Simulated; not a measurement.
**AlH6NSi: vertical energies of changing the electron count in Python**

What does it cost to change the electron count of AlH6NSi? A script is to give vertical energies of changing the electron count; the system is AlH6NSi.

Program: an electronic-structure code through its Python package. Level of theory: PBE0/def2-SVPD. These are calculated values, not measurements.

## (1) Starting point

Bond lengths: Al1–N2 1.887 Å, N2–Si3 1.778 Å, Al1–H4 1.553 Å, Al1–H5 1.652 Å, N2–H6 1.056 Å, Si3–H7 1.502 Å, Si3–H8 1.402 Å, Si3–H9 1.535 Å. Angles: Al1–N2–Si3 105.6°, Al1–N2–H6 106.2°, Si3–N2–H6 108.7°, N2–Al1–H4 122.8°, N2–Al1–H5 119.1°, H4–Al1–H5 118.1°, N2–Si3–H7 109.7°, N2–Si3–H8 111.7°, N2–Si3–H9 108.1°, H7–Si3–H8 110.8°, H7–Si3–H9 106.9°, H8–Si3–H9 109.5°.

No structure file is read: the coordinates are typed or built in the script.

## (2) The script

Input file alh6nsi_ip.py:

```python
"""Vertical ionisation energy and electron affinity of AlH6NSi."""

import dft as az


def single_point(molecule, charge=0, unpaired=0):
    calc = molecule.calculation().basis(gaussian="def2-SVPD").functional("pbe0")
    if charge:
        calc = calc.charge(charge)
    if unpaired:
        calc = calc.spin("collinear", total=unpaired)
    return calc.run().report["free_energy_ev"]

GEOMETRY = """
Al   -0.55990    0.77110   -1.31610
N    -0.01520    0.86320    0.48790
Si    0.24370   -0.82050    0.99660
H    -0.75120   -0.57300   -2.07070
H    -0.88700    2.17200   -2.12820
H     0.91470    1.36410    0.49000
H     1.30850   -1.44940    0.14380
H    -0.94200   -1.56670    0.94310
H     0.77680   -0.80710    2.43650
"""

molecule = az.Crystal.molecule()
for line in GEOMETRY.strip().splitlines():
    symbol, *xyz = line.split()
    molecule = molecule.atom(symbol, [float(v) for v in xyz])

# delta-SCF style differences, no relaxation
parent = single_point(molecule, 0, 0)
cation = single_point(molecule, 1, 1)
print(f"E(N)   = {parent:.5f} eV")
print(f"E(N-1) = {cation:.5f} eV  (1 unpaired)")
print(f"vertical ionisation energy {cation - parent:.3f} eV")
anion = single_point(molecule, -1, 1)
print(f"E(N+1) = {anion:.5f} eV  (1 unpaired)")
print(f"vertical electron affinity {parent - anion:.3f} eV" + ("" if anion < parent else " (unbound in this basis)"))
print(f"fundamental gap IP - EA = {cation + anion - 2 * parent:.3f} eV")
```

## (3) The input behind the calls

The engine receives this input (first run):

```yaml
crystal:
  periodic: [false, false, false]
  atoms:
    - { symbol: Al, position_ang: [-0.5599, 0.7711, -1.3161] }
    - { symbol: "N", position_ang: [-0.0152, 0.8632, 0.4879] }
    - { symbol: Si, position_ang: [0.2437, -0.8205, 0.9966] }
    - { symbol: H, position_ang: [-0.7512, -0.573, -2.0707] }
    - { symbol: H, position_ang: [-0.887, 2.172, -2.1282] }
    - { symbol: H, position_ang: [0.9147, 1.3641, 0.49] }
    - { symbol: H, position_ang: [1.3085, -1.4494, 0.1438] }
    - { symbol: H, position_ang: [-0.942, -1.5667, 0.9431] }
    - { symbol: H, position_ang: [0.7768, -0.8071, 2.4365] }
basis:
  gaussian:
    orbitals: def2-SVPD
hamiltonian:
  xc: pbe0
```

## (4) Running it

The run is started by

```bash
$ python alh6nsi_ip.py
```

Standard output:

```text
E(N)   = -16048.62061 eV
E(N-1) = -16038.93582 eV  (1 unpaired)
vertical ionisation energy 9.685 eV
E(N+1) = -16048.54331 eV  (1 unpaired)
vertical electron affinity -0.077 eV (unbound in this basis)
fundamental gap IP - EA = 9.762 eV
```

It took 30 s on 1 thread of Arm Neoverse V1, shared host; peak memory 0.35 GiB.

## (5) What changed from run to run

The engine's inputs for the other runs:

Run 2, against run 1:

```diff
@@ -17,0 +18,4 @@
+magnetization:
+  spin_polarized: true
+  initial_magnetization: 1.0
+total_charge: 1.0
```

Run 3, against run 1:

```diff
@@ -17,0 +18,4 @@
+magnetization:
+  spin_polarized: true
+  initial_magnetization: 1.0
+total_charge: -1.0
```

## (6) What each run gave

One row for each of the 3 runs:

```csv
run,system,unpaired or total moment,energy (eV),<S²>,SCF cycles,CPU time (s)
1,AlH6NSi,not set,-16048.6206,0.00,15,4.8
2,"AlH6NSi, charge +1",1,-16038.9358,0.76,37,13
3,"AlH6NSi, charge -1",1,-16048.5433,0.76,33,13
```

Totals carry meaning only in balanced differences at one level of theory.

## (7) Results

| quantity | value |
| --- | --- |
| vertical ionisation energy | 9.685 eV |
| vertical electron affinity | -0.077 eV |
| runs compared | 3 |

The ionisation energy is a difference of two total energies at the neutral geometry. The added electron isn't bound in this basis, so the negative affinity reflects the basis as much as the molecule. At this unrelaxed geometry removing an electron costs 9.68 eV and an added one is unbound in this basis (by 0.08 eV). What to keep in mind:
- The geometry is a force-field or estimated start, not a minimum of this method, and the basis set is short of its limit. All parts are taken at fixed geometry, without zero-point energy. At an unrelaxed start these energies can be a whole eV from those at the minimum, and a small affinity can change sign.
- A negative electron affinity means that the anion is unbound here; its size hangs on the basis and tends to about zero as the basis grows, and so does its part in any gap built on it.
